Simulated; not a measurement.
**Molecular dynamics of H6NO, charge +1**

input.yaml

```yaml
crystal:
  periodic: [false, false, false]
  atoms:
    - { symbol: "N", position_ang: [0.153904, 0.176842, -1.114021] }
    - { symbol: H, position_ang: [-0.340335, -0.536719, -1.660935] }
    - { symbol: H, position_ang: [1.153336, 0.131182, -1.341169] }
    - { symbol: H, position_ang: [0.004337, 0.008652, -0.056615] }
    - { symbol: H, position_ang: [-0.205241, 1.099971, -1.381182] }
    - { symbol: O, position_ang: [-0.199588, -0.234264, 1.466882] }
    - { symbol: H, position_ang: [0.031645, 0.363388, 2.194545] }
    - { symbol: H, position_ang: [-0.598058, -1.008952, 1.892495] }
total_charge: 1
basis:
  gaussian: { orbitals: cc-pVDZ }
hamiltonian:
  xc: r2scan
md:
  timestep: 0.5
  n_steps: 500
  ensemble: nvt_langevin
  temperature: 500.0
  initial_velocities: maxwell_boltzmann
  seed: 82110
  friction: 0.001
scf:
  lower_state_search: "off"
```

Command:

```bash
$ dft run input.yaml --threads 1 --pin off --max-ram 2048MiB --backend cpu --events-out ev --progress --plain --runs-dir out
```

It starts from a relaxed structure.

Output, in part (step lines, the closing report, with atoms numbered from 0):

```
md step     0: t =     0.00 fs  T =   437.5 K  F+E_penalty+E_count = -3626.96274792 eV  E_kin = 0.452410 eV  (13 SCF iters)
md step     1: t =     0.50 fs  T =   419.9 K  F+E_penalty+E_count = -3626.95154269 eV  E_kin = 0.434162 eV  (19 SCF iters)
md step     2: t =     1.00 fs  T =   390.4 K  F+E_penalty+E_count = -3626.92239575 eV  E_kin = 0.403737 eV  (19 SCF iters)
md step     3: t =     1.50 fs  T =   353.3 K  F+E_penalty+E_count = -3626.88825615 eV  E_kin = 0.365359 eV  (19 SCF iters)
md step     4: t =     2.00 fs  T =   336.9 K  F+E_penalty+E_count = -3626.86413822 eV  E_kin = 0.348349 eV  (19 SCF iters)
md step     5: t =     2.50 fs  T =   332.4 K  F+E_penalty+E_count = -3626.85823683 eV  E_kin = 0.343767 eV  (19 SCF iters)
md step     6: t =     3.00 fs  T =   345.7 K  F+E_penalty+E_count = -3626.86972217 eV  E_kin = 0.357438 eV  (19 SCF iters)
md step     7: t =     3.50 fs  T =   365.3 K  F+E_penalty+E_count = -3626.88862500 eV  E_kin = 0.377774 eV  (19 SCF iters)
[... lines left out ...]
md step   497: t =   248.50 fs  T =   283.5 K  F+E_penalty+E_count = -3626.74296984 eV  E_kin = 0.293205 eV  (19 SCF iters)
md step   498: t =   249.00 fs  T =   285.9 K  F+E_penalty+E_count = -3626.75345109 eV  E_kin = 0.295642 eV  (19 SCF iters)
md step   499: t =   249.50 fs  T =   292.6 K  F+E_penalty+E_count = -3626.76231190 eV  E_kin = 0.302559 eV  (19 SCF iters)
md step   500: t =   250.00 fs  T =   294.4 K  F+E_penalty+E_count = -3626.76351112 eV  E_kin = 0.304386 eV  (19 SCF iters)
Total energy: -3626.76351897 eV, -133.2811010136 hartree
Atom 0 at     0.965810    -0.198624    -0.883814 Å, force     2.449079     0.887961     0.029351 eV/Å
Atom 1 at     1.008335     0.837400    -1.003137 Å, force    -0.050131    -0.622818    -0.264890 eV/Å
Atom 2 at     1.019532    -0.660940    -1.808915 Å, force    -0.215409     0.090066     0.479800 eV/Å
Atom 3 at     0.130844    -0.332379    -0.263848 Å, force    -0.619883    -0.200869     0.291816 eV/Å
Atom 4 at     1.845312    -0.408275    -0.316067 Å, force    -1.269963    -0.020322    -0.850131 eV/Å
Atom 5 at    -0.658004     0.101874     1.025202 Å, force    -0.014879    -0.185300     0.089692 eV/Å
Atom 6 at    -0.893167    -0.625920     1.618289 Å, force    -0.113827    -0.042794     0.218674 eV/Å
Atom 7 at    -1.386452     0.732520     1.110815 Å, force    -0.164987     0.094075     0.005688 eV/Å
Dipole moment:     0.278759    -0.075413    -0.399437 e Å
```

The steps, from the saved trajectory:

```
time (fs)  T (K)  potential energy less start (eV)
      0.0    438                             0.000
      8.0    331                             0.114
     16.0    205                             0.256
     24.0    208                             0.256
     32.0    231                             0.212
     40.0    294                             0.160
     48.0    393                             0.044
     56.0    307                             0.125
     64.0    222                             0.240
     72.0    195                             0.247
     80.0    197                             0.241
     88.0    226                             0.203
     96.0    266                             0.152
    104.0    280                             0.143
    112.0    309                             0.118
    120.0    314                             0.114
    128.0    243                             0.207
    136.0    187                             0.263
    144.0    186                             0.261
    152.0    273                             0.165
    160.0    353                             0.064
    168.0    325                             0.089
    176.0    275                             0.156
    184.0    190                             0.229
    192.0    131                             0.298
    200.0    177                             0.245
    208.0    326                             0.135
    216.0    338                             0.108
    224.0    310                             0.139
    232.0    225                             0.212
    240.0    217                             0.246
    248.0    280                             0.226
```

All steps were run. The mean temperature of the second half is 49 % below the set value. A run of 0.25 ps of so small a system gives no equilibrium averages. Limits of this set-up: the dipole of an ion depends on the origin.

The same pairs are bonded in the first frame and the last. Pairs count as bonded within 1.25 times the sum of covalent radii (0.12 Å more for H–H).

Last frame:

```xyz
8
Properties=species:S:1:pos:R:3
N 0.966 -0.199 -0.884
H 1.008 0.837 -1.003
H 1.020 -0.661 -1.809
H 0.131 -0.332 -0.264
H 1.845 -0.408 -0.316
O -0.658 0.102 1.025
H -0.893 -0.626 1.618
H -1.387 0.733 1.111
```

The run took 6.2 min on 1 thread of Intel(R) Xeon(R) Platinum 8488C (Sapphire Rapids) (shared host), peak memory 0.21 GiB.
